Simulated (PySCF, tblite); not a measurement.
# C₃H₄N₂: metal-cation adducts, part 3 of 4

tblite 0.8.0 and PySCF 2.14.0. Atoms count from 0. Earlier steps stand in the parts before.

## Step 19: Geometry optimisation with GFN2-xTB

This step treats C3H4KN2+, `C=NCC#N.[K+]`.

What the job is given:

```
{"job": {"kind": "relax", "xc": "GFN2-xTB", "basis": "xTB"}, "charge": 1, "multiplicity": 1}
C      1.528500     0.246000    -0.549200
N      0.328400    -0.109900    -0.847700
C     -0.516600    -0.454400     0.280500
C     -1.774700     0.347900     0.205800
N     -2.749900     0.951600     0.221900
H      2.196000     0.492600    -1.368600
H      1.894500     0.356200     0.481200
H     -0.802100    -1.502500     0.202600
H     -0.064500    -0.307200     1.275100
K     -0.424500    -0.700900    -3.534500
```

Standard output:

```text
step      E/eV     max force
  0    -382.78351    2.267
  1    -382.83448    2.000
  2    -382.86451    1.045
  3    -382.85769    1.896
  4    -382.87523    0.165
  5    -382.87792    0.192
  6    -382.88370    0.226
  7    -382.88664    0.220
  8    -382.89053    0.195
  9    -382.89430    0.217
 10    -382.90202    0.343
 11    -382.91557    0.534
 12    -382.93811    0.697
 13    -382.96852    0.703
 14    -383.00150    0.613
 15    -383.02860    0.463
 16    -383.04845    1.226
 17    -383.06934    0.475
 18    -383.08348    0.704
 19    -383.09996    0.499
 20    -383.11815    0.530
 21    -383.13873    0.495
 22    -383.14468    0.288
 23    -383.15143    0.258
 24    -383.15583    0.232
 25    -383.16444    0.177
 26    -383.16695    0.217
 27    -383.16934    0.135
 28    -383.17163    0.199
 29    -383.17516    0.321
 30    -383.17900    0.317
 31    -383.18302    0.238
 32    -383.18701    0.177
 33    -383.19141    0.231
 34    -383.19587    0.253
 35    -383.20004    0.203
 36    -383.20377    0.166
 37    -383.20729    0.162
 38    -383.21080    0.165
 39    -383.21418    0.199
 40    -383.21721    0.188
 41    -383.22037    0.165
 42    -383.22427    0.228
 43    -383.22871    0.249
 44    -383.23304    0.229
 45    -383.23671    0.189
 46    -383.23945    0.139
 47    -383.24128    0.118
 48    -383.24209    0.078
 49    -383.24235    0.091
 50    -383.24259    0.085
 51    -383.24286    0.093
 52    -383.24369    0.088
 53    -383.24407    0.087
 54    -383.24502    0.108
 55    -383.24631    0.119
 56    -383.24811    0.089
 57    -383.24917    0.077
 58    -383.24979    0.076
 59    -383.25027    0.061
 60    -383.25052    0.064
 61    -383.25075    0.082
 62    -383.25111    0.089
 63    -383.25138    0.103
 64    -383.25162    0.090
 65    -383.25184    0.062
 66    -383.25209    0.047
 67    -383.25237    0.041
 68    -383.25261    0.030
 69    -383.25280    0.071
 70    -383.25298    0.041
 71    -383.25320    0.055
 72    -383.25339    0.048
 73    -383.25355    0.037
 74    -383.25369    0.032
 75    -383.25373    0.041
 76    -383.25380    0.050
 77    -383.25389    0.056
 78    -383.25405    0.055
 79    -383.25422    0.042
 80    -383.25432    0.015
 81    -383.25434    0.008
```

The steps of the relaxation: (not every step is listed) (the energy doesn't fall at every step)

```csv
step,energy from step 0 (eV),largest force (eV/Å)
0,0.0000,2.2670
1,-0.0510,2.0005
2,-0.0810,1.0447
3,-0.0742,1.8957
4,-0.0917,0.1650
5,-0.0944,0.1917
6,-0.1002,0.2256
7,-0.1031,0.2198
8,-0.1070,0.1950
14,-0.2180,0.6125
20,-0.3346,0.5299
26,-0.3834,0.2171
32,-0.4035,0.1772
38,-0.4273,0.1652
44,-0.4495,0.2291
50,-0.4591,0.0848
56,-0.4646,0.0891
62,-0.4676,0.0893
68,-0.4691,0.0301
74,-0.4702,0.0324
76,-0.4703,0.0497
77,-0.4704,0.0564
78,-0.4705,0.0552
79,-0.4707,0.0418
80,-0.4708,0.0153
81,-0.4708,0.0078
```

Close pairs (by a distance rule), those that changed most:

| bond | before (Å) | after (Å) | change (Å) |
| --- | --- | --- | --- |
| N4–K9 | 4.717 | 2.488 | -2.229 |
| C3–K9 | 4.113 | 2.907 | -1.206 |
| N1–K9 | 2.852 | 3.363 | +0.510 |
| C2–C3 | 1.494 | 1.433 | -0.061 |
| C0–N1 | 1.287 | 1.255 | -0.032 |
| C2–H7 | 1.089 | 1.098 | +0.009 |
| C0–H6 | 1.099 | 1.092 | -0.007 |
| C0–H5 | 1.085 | 1.079 | -0.007 |

The final coordinates are the input of the step that follows.

## Step 20: Infrared spectrum with GFN2-xTB

What the job is given:

```
{"job": {"kind": "ir", "xc": "GFN2-xTB", "basis": "xTB"}, "charge": 1, "multiplicity": 1}
C      1.732443     0.125520    -0.395790
N      0.559228    -0.171197    -0.726521
C     -0.426750    -0.389733     0.322288
C     -1.703671    -0.031210    -0.221299
N     -2.652995     0.263884    -0.784085
H      2.470020     0.254492    -1.172299
H      2.061917     0.248941     0.638425
H     -0.442498    -1.458667     0.573680
H     -0.215340     0.177610     1.241137
K     -1.767204     0.299495    -3.108476
```

Standard output:

```text
mode    cm-1     km/mol
  1      40.3     10.70
  2      61.5      8.77
  3     108.6     26.07
  4     153.6     15.72
  5     200.5     14.86
  6     349.8      2.75
  7     431.1      8.75
  8     547.6      3.98
  9     662.7      7.32
 10     915.4     13.93
 11     949.5      3.41
 12     998.4     14.89
 13    1012.4     14.72
 14    1108.7      4.13
 15    1148.8     10.63
 16    1269.8      6.07
 17    1359.6     33.33
 18    1394.6      4.28
 19    1734.4     14.93
 20    2410.4    220.92
 21    2872.7      4.97
 22    2907.4      1.87
 23    2935.0     28.95
 24    3098.8      0.69
ZPE 171.494  H(298)-E 193.977  G(298)-E 85.895 kJ/mol  S 362.51 J/(mol K)
```

The strongest bands and the atoms that carry them (share of the mass-weighted mode):

```
cm⁻¹  km/mol                               atoms
 109    26.1           N1 34 %, C0 17 %, H6 16 %
 154    15.7  K9 32 %, C3 18 %, N4 17 %, N1 15 %
 200    14.9                    N4 57 %, N1 15 %
 998    14.9           H6 38 %, H5 34 %, C0 25 %
1360    33.3                    H8 46 %, H7 44 %
1734    14.9                    C0 50 %, N1 47 %
2410   220.9                    C3 60 %, N4 39 %
2935    28.9                             H6 93 %
```

## Step 21: Optimising the geometry at PBE0-D3(BJ)/def2-SVP

This step treats C₃H₄KN₂+, `C=NCC#N.[K+]`.

The job, as its differences from that of step 20:

```diff
@@ -1,2 +1,2 @@
-{"job": {"kind": "ir", "xc": "GFN2-xTB", "basis": "xTB"}, "charge": 1, "multiplicity": 1}
+{"job": {"xc": "PBE0", "basis": "def2-SVP", "d3": "d3bj", "grid": 1, "kind": "geom"}, "charge": 1, "multiplicity": 1}
 C      1.732443     0.125520    -0.395790
```

Standard output:

```text
step   0  E = -825.27653753  max force = 0.033029
step   1  E = -825.28211222  max force = 0.003201
step   2  E = -825.28255193  max force = 0.002994
step   3  E = -825.28087478  max force = 0.007694
step   4  E = -825.28257394  max force = 0.002683
step   5  E = -825.28269701  max force = 0.000799
step   6  E = -825.28271411  max force = 0.000414
step   7  E = -825.28272763  max force = 0.000180
optimisation converged
```

Run time: 30 s. Hardware: 1 thread of Arm Neoverse V2, shared host.

Along the way: (the energy doesn't fall at every step)

| step | energy from step 0 (eV) | largest force component (eV/Å) |
| --- | --- | --- |
| 0 | 0.0000 | 1.6984 |
| 1 | -0.1517 | 0.1646 |
| 2 | -0.1637 | 0.1540 |
| 3 | -0.1180 | 0.3956 |
| 4 | -0.1643 | 0.1380 |
| 5 | -0.1676 | 0.0411 |
| 6 | -0.1681 | 0.0213 |
| 7 | -0.1684 | 0.0093 |

Distances of close pairs at the start and the end, largest changes first:

```csv
bond,before (Å),after (Å),change (Å)
N1–K9,3.363,2.974,-0.389
N4–K9,2.488,2.853,+0.365
C3–K9,2.907,3.065,+0.158
C2–C3,1.433,1.462,+0.029
C0–H5,1.079,1.098,+0.019
C3–N4,1.142,1.157,+0.014
C0–N1,1.255,1.268,+0.013
C0–H6,1.092,1.104,+0.012
```

The next job starts from the end point, and lists it.

```csv
at the end point,value
point group (found at 0.08 Å tolerance),C1
"rotational constants (GHz, main isotopes)","3.320, 1.936, 1.246"
```

## Step 22: Single point (C3H4KN2+): wB97X-D3(BJ)/def2-TZVP

Geometry: PBE0-D3(BJ)/def2-SVP.

What the job is given:

```
{"job": {"kind": "sp", "xc": "wB97X", "basis": "def2-TZVP", "d3": "d3bj", "grid": 2}, "charge": 1, "multiplicity": 1}
C      1.664540     0.142190    -0.521456
N      0.449942    -0.126956    -0.765995
C     -0.429002    -0.372917     0.372630
C     -1.785982    -0.058534    -0.072159
N     -2.775496     0.200591    -0.612515
H      2.355057     0.309217    -1.358135
H      2.080052     0.216604     0.498642
H     -0.397608    -1.441314     0.650268
H     -0.175695     0.210656     1.275408
K     -1.364196     0.254067    -3.091391
```

Standard output:

```text
coarse grid: 10280 points
cycle   1  E = -826.0641689686  dE =  8.643e-01  |g| = 5.625e-01  |ddm| = 2.446e+00
cycle   2  E = -826.0203482365  dE =  4.382e-02  |g| = 8.006e-01  |ddm| = 8.299e-01
cycle   3  E = -826.1485256092  dE = -1.282e-01  |g| = 6.776e-02  |ddm| = 4.230e-01
cycle   4  E = -826.1492730358  dE = -7.474e-04  |g| = 4.590e-02  |ddm| = 8.321e-02
cycle   5  E = -826.1496956179  dE = -4.226e-04  |g| = 1.333e-02  |ddm| = 3.466e-02
cycle   6  E = -826.1497344532  dE = -3.884e-05  |g| = 2.839e-03  |ddm| = 1.273e-02
cycle   7  E = -826.1497374724  dE = -3.019e-06  |g| = 8.254e-04  |ddm| = 5.156e-03
final grid: 89776 points
cycle   8  E = -826.1318701935  dE = -4.739e-05  |g| = 2.288e-03  |ddm| = 5.052e-02
cycle   9  E = -826.1318708929  dE = -6.994e-07  |g| = 1.671e-03  |ddm| = 4.370e-03
cycle  10  E = -826.1318713642  dE = -4.713e-07  |g| = 7.867e-04  |ddm| = 1.262e-03
cycle  11  E = -826.1318714925  dE = -1.283e-07  |g| = 2.156e-04  |ddm| = 5.282e-04
cycle  12  E = -826.1318715049  dE = -1.236e-08  |g| = 4.361e-05  |ddm| = 1.907e-04
cycle  13  E = -826.1318715062  dE = -1.321e-09  |g| = 3.097e-05  |ddm| = 8.087e-05
converged SCF energy = -826.1318715062
```

It took 9.4 s on 1 thread of Arm Neoverse V2, shared host.

## Step 23: Optimising the geometry with GFN2-xTB

This step treats C₃H₄N₂Na+, `C=NCC#N.[Na+]`.

What the job is given:

```
{"job": {"kind": "relax", "xc": "GFN2-xTB", "basis": "xTB"}, "charge": 1, "multiplicity": 1}
C      1.528500     0.246000    -0.549200
N      0.328400    -0.109900    -0.847700
C     -0.516600    -0.454400     0.280500
C     -1.774700     0.347900     0.205800
N     -2.749900     0.951600     0.221900
H      2.196000     0.492600    -1.368600
H      1.894500     0.356200     0.481200
H     -0.802100    -1.502500     0.202600
H     -0.064500    -0.307200     1.275100
Na     1.475600     2.758700    -0.554300
```

Standard output:

```text
step      E/eV     max force
  0    -382.23001    2.815
  1    -382.30467    2.394
  2    -382.34737    1.184
  3    -382.34283    2.151
  4    -382.36771    0.277
  5    -382.37542    0.246
  6    -382.38817    0.485
  7    -382.39581    0.417
  8    -382.40380    0.317
  9    -382.41133    0.312
 10    -382.42415    0.451
 11    -382.44318    0.605
 12    -382.46971    0.706
 13    -382.51151    0.680
 14    -382.52750    0.976
 15    -382.55250    0.448
 16    -382.56998    0.557
 17    -382.61039    0.951
 18    -382.65862    1.013
 19    -382.71605    0.835
 20    -382.76163    0.928
 21    -382.79984    1.041
 22    -382.82724    1.153
 23    -382.86964    0.998
 24    -382.93080    0.526
 25    -382.94677    0.336
 26    -382.95965    0.275
 27    -382.96935    0.338
 28    -382.99621    0.498
 29    -383.00965    1.294
 30    -382.99697    0.855
 31    -383.01243    1.377
 32    -383.01535    1.659
 33    -383.03183    2.181
 34    -383.07269    2.780
 35    -383.13193    2.643
 36    -383.17732    1.487
 37    -383.21360    0.649
 38    -383.22603    0.948
 39    -383.24687    0.888
 40    -383.26074    0.387
 41    -383.27542    0.431
 42    -383.29219    0.736
 43    -383.30289    0.967
 44    -383.31612    0.674
 45    -383.32979    0.457
 46    -383.33874    0.467
 47    -383.34408    0.390
 48    -383.35162    0.303
 49    -383.35435    0.171
 50    -383.35613    0.106
 51    -383.35711    0.133
 52    -383.35817    0.090
 53    -383.35939    0.099
 54    -383.36073    0.107
 55    -383.36192    0.096
 56    -383.36312    0.105
 57    -383.36468    0.121
 58    -383.36693    0.144
 59    -383.36969    0.176
 60    -383.37238    0.165
 61    -383.37465    0.141
 62    -383.37656    0.117
 63    -383.37828    0.140
 64    -383.37960    0.143
 65    -383.38106    0.154
 66    -383.38248    0.127
 67    -383.38451    0.097
 68    -383.38597    0.110
 69    -383.38719    0.076
 70    -383.38784    0.070
 71    -383.38852    0.069
 72    -383.38949    0.100
 73    -383.39051    0.108
 74    -383.39112    0.079
 75    -383.39143    0.049
 76    -383.39165    0.049
 77    -383.39196    0.058
 78    -383.39236    0.075
 79    -383.39288    0.095
 80    -383.39366    0.109
 81    -383.39488    0.118
 82    -383.39649    0.102
 83    -383.39788    0.081
 84    -383.39842    0.059
 85    -383.39860    0.057
 86    -383.39880    0.059
 87    -383.39903    0.054
 88    -383.39940    0.054
 89    -383.39966    0.055
 90    -383.40005    0.060
 91    -383.40035    0.043
 92    -383.40057    0.026
 93    -383.40069    0.029
 94    -383.40079    0.036
 95    -383.40089    0.044
 96    -383.40100    0.047
 97    -383.40116    0.045
 98    -383.40144    0.055
 99    -383.40192    0.083
100    -383.40238    0.076
101    -383.40231    0.211
102    -383.40307    0.058
103    -383.40319    0.045
104    -383.40334    0.030
105    -383.40348    0.022
106    -383.40359    0.020
107    -383.40363    0.015
108    -383.40364    0.007
```

The steps of the relaxation: (not every step is listed) (the energy doesn't fall at every step)

| step | energy from step 0 (eV) | largest force (eV/Å) |
| --- | --- | --- |
| 0 | 0.0000 | 2.8154 |
| 1 | -0.0747 | 2.3943 |
| 2 | -0.1174 | 1.1843 |
| 3 | -0.1128 | 2.1507 |
| 4 | -0.1377 | 0.2767 |
| 5 | -0.1454 | 0.2464 |
| 6 | -0.1582 | 0.4853 |
| 7 | -0.1658 | 0.4166 |
| 8 | -0.1738 | 0.3173 |
| 17 | -0.3804 | 0.9512 |
| 26 | -0.7296 | 0.2753 |
| 35 | -0.9019 | 2.6432 |
| 44 | -1.0861 | 0.6744 |
| 53 | -1.1294 | 0.0986 |
| 62 | -1.1465 | 0.1174 |
| 71 | -1.1585 | 0.0685 |
| 80 | -1.1637 | 0.1091 |
| 89 | -1.1696 | 0.0549 |
| 98 | -1.1714 | 0.0554 |
| 103 | -1.1732 | 0.0450 |
| 104 | -1.1733 | 0.0297 |
| 105 | -1.1735 | 0.0224 |
| 106 | -1.1736 | 0.0202 |
| 107 | -1.1736 | 0.0147 |
| 108 | -1.1736 | 0.0066 |

Close pairs (by a distance rule), those that changed most:

| bond | before (Å) | after (Å) | change (Å) |
| --- | --- | --- | --- |
| H5–Na9 | 2.513 | 6.870 | +4.357 |
| C0–Na9 | 2.513 | 6.267 | +3.754 |
| N4–Na9 | 4.661 | 2.152 | -2.509 |
| C2–C3 | 1.494 | 1.430 | -0.064 |
| C0–N1 | 1.287 | 1.251 | -0.036 |
| C2–H7 | 1.089 | 1.099 | +0.010 |
| C0–H5 | 1.085 | 1.079 | -0.006 |
| C0–H6 | 1.099 | 1.094 | -0.005 |

The end geometry stands in the next job.

## Step 24: Harmonic vibrations with GFN2-xTB

What the job is given:

```
{"job": {"kind": "ir", "xc": "GFN2-xTB", "basis": "xTB"}, "charge": 1, "multiplicity": 1}
C      1.981134    -0.521527    -0.404978
N      0.828577    -0.193853    -0.764763
C     -0.271021    -0.280626     0.173336
C     -1.023095     0.934372     0.121029
N     -1.589596     1.927963     0.049492
H      2.766870    -0.471649    -1.142788
H      2.251247    -0.864430     0.597634
H     -0.927575    -1.097623    -0.156400
H      0.037326    -0.472980     1.216973
Na    -2.538656     3.819129    -0.342261
```

Standard output:

```text
mode    cm-1     km/mol
  1      52.2     18.74
  2      76.2     33.11
  3     105.7     22.32
  4     186.5     33.71
  5     208.8     16.56
  6     369.1      9.25
  7     424.6     11.98
  8     526.0      5.63
  9     684.2      6.32
 10     913.0     16.77
 11     948.9      4.12
 12     999.3     11.71
 13    1016.8     18.54
 14    1090.7      1.86
 15    1146.5     15.68
 16    1252.0      3.61
 17    1351.7     23.80
 18    1399.3      6.11
 19    1751.2     28.03
 20    2384.2    368.40
 21    2808.7     12.35
 22    2904.8      5.35
 23    2914.9     60.71
 24    3099.2      0.65
ZPE 171.153  H(298)-E 193.310  G(298)-E 87.423 kJ/mol  S 355.15 J/(mol K)
```

The strongest bands and the atoms that carry them (share of the mass-weighted mode):

```csv
cm⁻¹,km/mol,atoms
52,18.7,"Na9 31 %, C0 27 %, N4 14 %, C3 11 %"
76,33.1,"N1 29 %, H6 18 %, N4 18 %, C0 15 %"
106,22.3,"N4 50 %, C2 13 %, Na9 10 %"
186,33.7,"N4 37 %, Na9 30 %, N1 20 %"
1352,23.8,"H8 47 %, H7 44 %"
1751,28.0,"C0 50 %, N1 47 %"
2384,368.4,"C3 60 %, N4 40 %"
2915,60.7,H6 93 %
```

## Step 25: Optimising the geometry at PBE0-D3(BJ)/def2-SVP

This step treats C₃H₄N₂Na+, `C=NCC#N.[Na+]`.

The job, as its differences from that of step 24:

```diff
@@ -1,2 +1,2 @@
-{"job": {"kind": "ir", "xc": "GFN2-xTB", "basis": "xTB"}, "charge": 1, "multiplicity": 1}
+{"job": {"xc": "PBE0", "basis": "def2-SVP", "d3": "d3bj", "grid": 1, "kind": "geom"}, "charge": 1, "multiplicity": 1}
 C      1.981134    -0.521527    -0.404978
```

Standard output:

```text
step   0  E = -387.71712025  max force = 0.021238
step   1  E = -387.71915711  max force = 0.008477
step   2  E = -387.72016507  max force = 0.001646
step   3  E = -387.72022857  max force = 0.000657
step   4  E = -387.72024117  max force = 0.000203
optimisation converged
```

It took 14 s on 1 thread of Arm Neoverse V2, shared host.

Step by step:

```csv
step,energy from step 0 (eV),largest force component (eV/Å)
0,0.0000,1.0921
1,-0.0554,0.4359
2,-0.0829,0.0846
3,-0.0846,0.0338
4,-0.0849,0.0104
```

Close pairs (by a distance rule), those that changed most:

```csv
bond,before (Å),after (Å),change (Å)
N4–Na9,2.152,2.258,+0.106
C2–C3,1.430,1.463,+0.033
C0–H5,1.079,1.098,+0.019
C0–H6,1.094,1.107,+0.013
C0–N1,1.251,1.264,+0.013
C3–N4,1.146,1.155,+0.009
N1–C2,1.448,1.441,-0.007
C2–H7,1.099,1.105,+0.007
```

The end geometry stands in the next job.

| at the end point | value |
| --- | --- |
| point group (found at 0.08 Å tolerance) | C1 |
| rotational constants (GHz, main isotopes) | 14.485, 0.976, 0.933 |

## Step 26: Single point (C₃H₄N₂Na+): wB97X-D3(BJ)/def2-TZVP

Geometry: PBE0-D3(BJ)/def2-SVP.

What the job is given:

```
{"job": {"kind": "sp", "xc": "wB97X", "basis": "def2-TZVP", "d3": "d3bj", "grid": 2}, "charge": 1, "multiplicity": 1}
C      1.984365    -0.620774    -0.408754
N      0.847184    -0.219451    -0.788251
C     -0.223267    -0.245309     0.175738
C     -0.995126     0.994555     0.086266
N     -1.594255     1.978906     0.003971
H      2.807909    -0.633183    -1.134617
H      2.206468    -0.968869     0.618217
H     -0.921897    -1.065606    -0.071562
H      0.083607    -0.384693     1.233066
Na    -2.669637     3.927783    -0.372762
```

Standard output:

```text
coarse grid: 9488 points
cycle   1  E = -388.4274882724  dE =  8.614e-01  |g| = 5.584e-01  |ddm| = 2.435e+00
cycle   2  E = -388.3894699367  dE =  3.802e-02  |g| = 7.628e-01  |ddm| = 7.329e-01
cycle   3  E = -388.5038397510  dE = -1.144e-01  |g| = 7.224e-02  |ddm| = 3.493e-01
cycle   4  E = -388.5046741820  dE = -8.344e-04  |g| = 4.362e-02  |ddm| = 8.710e-02
cycle   5  E = -388.5050514390  dE = -3.773e-04  |g| = 1.251e-02  |ddm| = 4.160e-02
cycle   6  E = -388.5050855872  dE = -3.415e-05  |g| = 2.618e-03  |ddm| = 1.441e-02
cycle   7  E = -388.5050880793  dE = -2.492e-06  |g| = 8.221e-04  |ddm| = 5.542e-03
final grid: 88416 points
cycle   8  E = -388.4948006354  dE = -3.874e-05  |g| = 2.441e-03  |ddm| = 5.796e-02
cycle   9  E = -388.4948015423  dE = -9.070e-07  |g| = 1.371e-03  |ddm| = 4.317e-03
cycle  10  E = -388.4948018233  dE = -2.810e-07  |g| = 5.367e-04  |ddm| = 1.034e-03
cycle  11  E = -388.4948018740  dE = -5.064e-08  |g| = 2.822e-04  |ddm| = 3.690e-04
cycle  12  E = -388.4948018900  dE = -1.603e-08  |g| = 3.545e-05  |ddm| = 1.754e-04
cycle  13  E = -388.4948018904  dE = -4.154e-10  |g| = 2.524e-05  |ddm| = 5.045e-05
converged SCF energy = -388.4948018904
```

Wall time 8.2 s (1 thread of Arm Neoverse V2, shared host).

(Part 3 of 4 ends here.)
